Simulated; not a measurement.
F2, triplet, at the geometry of the source list (a higher spin typed on purpose: for a closed-shell molecule this is an excited state); PBE/6-311G**.

Here is a job for the program.
Input:
```yaml
crystal:
  periodic: [false, false, false]
  atoms:
    - {symbol: F, position_ang: [0.70100000, 0.00000000, 0.00000000]}
    - {symbol: F, position_ang: [-0.70100000, 0.00000000, 0.00000000]}
basis:
  gaussian:
    orbitals: 6-311G__.json
    point_charges:
      - {charge: 1.0, position_ang: [-3.2489, -1.7723, 0.0294]}
hamiltonian:
  xc: pbe
magnetization: {spin_polarized: true, initial_magnetization: 2}
```
The basis file holds 6-311G** in the JSON format of the Basis Set Exchange.

Task: Predict the main parts of the log of this run.

Result: 
```
Functional definition: PBE
304 factors; their error is unknown
mean field evaluation 1: about -5421.7711 eV, gradient 1.7e1 eV
mean field evaluation 2: about -5413.2781 eV, gradient 5.2e1 eV
mean field evaluation 4: about -5422.6077 eV, gradient 1.7e0 eV
mean field evaluation 8: about -5422.6097 eV, gradient 2.1e-2 eV
mean field evaluation 16: about -5422.6097 eV, gradient 1.3e-4 eV
mean field evaluation 32: about -5422.5884 eV, gradient 6.3e-2 eV
mean field -5422.60966176 eV, -199.2772294927 hartree, gradient 5.4e-6 eV, S^2 2.002850; 3 other end points of the search recorded, 0 dependent functions left out
reference -5422.60966860 eV, -199.2772297441 hartree; 10, 8 occupied and 26, 28 virtual orbitals, 304 factors
Total energy: -5422.60966860 eV, -199.2772297441 hartree
```
